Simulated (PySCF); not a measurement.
Spectrum to structure. The calculation used TDDFT PBE0/def2-SVPD, vertical, gas phase, core orbitals frozen in the response in PySCF. Geometries: GFN2-xTB, one conformer each.

```csv
state,λ (nm),f
S1,239.6,0.0017
S2,188.0,0.0074
S3,179.1,0.011
S4,171.2,0.037
S5,165.4,0.014
S6,161.7,0.015
```

Triplets computed (Tamm–Dancoff): 4.33, 5.27 eV.

Orbital energies (eV): HOMO-3 -9.57, HOMO-2 -8.90, HOMO-1 -7.83, HOMO -7.18, LUMO -0.05, LUMO+1 0.78, LUMO+2 1.06.

Problem. Which candidate is it? All have the formula C4H9NO.
A. `CCNC(C)=O`
B. `O(C)CC/C=N\[H]`
C. `CCCNC=O`

Solution. B. Its S1, at 5.17 eV, is the lowest among the candidates; the nearest of the others has S1 at 5.82 eV. S1 is HOMO→LUMO (92%). Löwdin shares by element: HOMO nitrogen 52%, carbon 22% or more, hydrogen 8% or more (atoms not listed hold the other 18%); LUMO carbon 46% or more, nitrogen 33% (atoms not listed hold the other 21%). At the same level the other candidates give, for their lowest levels:
- `CCCNC=O`: 213 nm (f 0.001); 185 nm (f 0.010); 180 nm (f 0.027); 168 nm (f 0.177); 162 nm (f 0.040); T1 5.28 eV; HOMO -7.51, LUMO 0.43 eV
- `CCNC(C)=O`: 212 nm (f 0.001); 190 nm (f 0.008); 185 nm (f 0.014); 174 nm (f 0.193); 163 nm (f 0.003); T1 5.33 eV; HOMO -7.30, LUMO 0.43 eV

Conformer computed: `[H]/[N:6]=[CH:5]\[CH2:4][CH2:3][O:2][CH3:1]`: C1–O2–C3–C4 176°, O2–C3–C4–C5 -67°, C3–C4–C5–N6 -128°.

Timing: 3 timed runs behind this (TDDFT PBE0/def2-SVPD; inputs of 15 atoms) took 28 to 39 s of wall time each, on one thread (processor not recorded).
